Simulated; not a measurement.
Geometry (Å), basis def2-TZVPD:
```xyz
5

C     -0.01075     0.64444    -0.00021
C      1.14149    -0.05704     0.00113
F     -1.11823    -0.31777    -0.00099
H      1.19675    -1.15149     0.00152
H      2.08287     0.48704     0.00188
```

Output of a run of the program:

```
Functional definition: revPBE
integrals: 0.03 GiB planned
647 factors; their error is unknown
mean field: 0.33 GiB planned
mean field evaluation 1: about -4807.5762 eV, gradient 8.9e1 eV
mean field evaluation 2: about -4748.5367 eV, gradient 1.8e2 eV
mean field evaluation 4: about -4816.8501 eV, gradient 4.1e1 eV
mean field evaluation 8: about -4822.2267 eV, gradient 4.8e-2 eV
mean field evaluation 16: about -4822.2090 eV, gradient 8.0e-5 eV
mean field -4822.20899817 eV, -177.2129120720 hartree, gradient 1.0e-5 eV, S^2 0.000000; 0 other end points of the search recorded, 0 dependent functions left out
the calculation of the forces begins
reference -4822.20904618 eV, -177.2129138364 hartree; 12, 12 occupied and 120, 120 virtual orbitals, 647 factors
Total energy: -4822.20904618 eV, -177.2129138364 hartree
Atom 0 at    -0.010751     0.644440    -0.000208 Å, force    -0.272497     0.345653    -0.000371 eV/Å
Atom 1 at     1.141485    -0.057040     0.001130 Å, force     0.346764    -0.025841     0.000346 eV/Å
Atom 2 at    -1.118226    -0.317772    -0.000993 Å, force    -0.363665    -0.125974    -0.000316 eV/Å
Atom 3 at     1.196751    -1.151494     0.001519 Å, force     0.023449    -0.359756     0.000133 eV/Å
Atom 4 at     2.082874     0.487044     0.001881 Å, force     0.265948     0.165918     0.000208 eV/Å
Dipole moment:     0.116966    -0.467423     0.000257 e Å
```

Question: Write an input that produces this run.

Answer: This is not unique; one that fits is 
Input:
```yaml
crystal:
  periodic: [false, false, false]
  atoms:
    - {symbol: C, position_ang: [-0.01075073, 0.64443952, -0.00020773]}
    - {symbol: C, position_ang: [1.14148505, -0.05703999, 0.00113003]}
    - {symbol: F, position_ang: [-1.11822560, -0.31777191, -0.00099264]}
    - {symbol: H, position_ang: [1.19675056, -1.15149369, 0.00151889]}
    - {symbol: H, position_ang: [2.08287389, 0.48704365, 0.00188105]}
basis:
  gaussian:
    orbitals: def2-TZVPD
hamiltonian:
  xc: {name: revPBE}
total_charge: -1
output: {forces: true}
```
